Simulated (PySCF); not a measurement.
# Exact simulation of a proton spin system

Molecule: `InChI=1S/C4H7N/c1-2-3-4-5/h1H,3-5H2`.

Geometry:
| atom | x (Å) | y (Å) | z (Å) |
| --- | --- | --- | --- |
| C1 | 2.771 | 0.091 | 0.032 |
| C2 | 1.620 | -0.010 | -0.279 |
| C3 | 0.220 | -0.131 | -0.623 |
| C4 | -0.679 | 0.114 | 0.607 |
| N5 | -2.100 | 0.014 | 0.343 |
| H6 | 3.783 | 0.178 | 0.294 |
| H7 | -0.022 | 0.597 | -1.405 |
| H8 | 0.035 | -1.135 | -1.019 |
| H9 | -0.482 | 1.114 | 1.003 |
| H10 | -0.431 | -0.613 | 1.385 |
| H11 | -2.381 | 0.690 | -0.360 |
| H12 | -2.334 | -0.910 | -0.004 |

Computed data (PySCF 2.14.0 with density-fitted response routines): NMR shieldings at PBE0/pcSseg-1/GIAO, B3LYP/pcJ-1 coupling constants (spin–dipole term only in couplings to heteroatoms), coordinates at the GFN2-xTB level. Gas phase, one computed conformer, one averaged value for each set of equivalent atoms, no relativistic terms.

References, each an isolated molecule treated in the same way: ¹H (31.72 ppm) vs TMS.

The 5-spin Hamiltonian (Zeeman plus full scalar coupling among like nuclei) was diagonalised exactly; lines are Lorentzian, 1.0 Hz wide, and the maxima above 3 % are listed with the tallest set to 100.

Peak list at 600 MHz for the spins H6/H7/H8/H9/H10:
```json
{"Hz": "1807.5", "ppm": "3.012", "height": "49"}
{"Hz": "1800.1", "ppm": "3.000", "height": "100"}
{"Hz": "1792.7", "ppm": "2.988", "height": "52"}
{"Hz": "1317.2", "ppm": "2.195", "height": "26"}
{"Hz": "1313.5", "ppm": "2.189", "height": "28"}
{"Hz": "1309.9", "ppm": "2.183", "height": "51"}
{"Hz": "1306.1", "ppm": "2.177", "height": "52"}
{"Hz": "1302.5", "ppm": "2.171", "height": "26"}
{"Hz": "1298.7", "ppm": "2.164", "height": "25"}
{"Hz": "825.8", "ppm": "1.376", "height": "27"}
{"Hz": "822.0", "ppm": "1.370", "height": "51"}
{"Hz": "818.2", "ppm": "1.364", "height": "26"}
```

Extract the chemical shifts and coupling constants behind this pattern (give the signs of the calculation).

Answers


Shifts (ppm): H6 1.37, H7/H8 2.18, H9/H10 3.00.
Couplings (Hz): H6–H7, H6–H8: -3.8; H7–H8: -16.0; H7–H9, H7–H10, H8–H9, H8–H10: 7.4; H9–H10: -14.4.
These are the parameters used. A line list fixes at most the relative signs, and those only where coupling is strong; other parameter sets or atom labellings may fit too, and couplings well below the line width leave little trace.

OH/NH shifts are gas-phase values; hydrogen bonding in solution moves them, usually downfield. Unscaled 3J(H,H) at this level run about 10 % above measured values. Chain 3J(H,H) values assume equally populated staggered rotamers: (2 J gauche + J anti)/3.

Wall time of the runs with 12 atoms in the input: PBE0/pcSseg-1 NMR shielding, 8.9 s; B3LYP/pcJ-1 indirect spin-spin coupling, 23 s. They ran on one thread (processor not recorded). Each time covers all that its run computed.
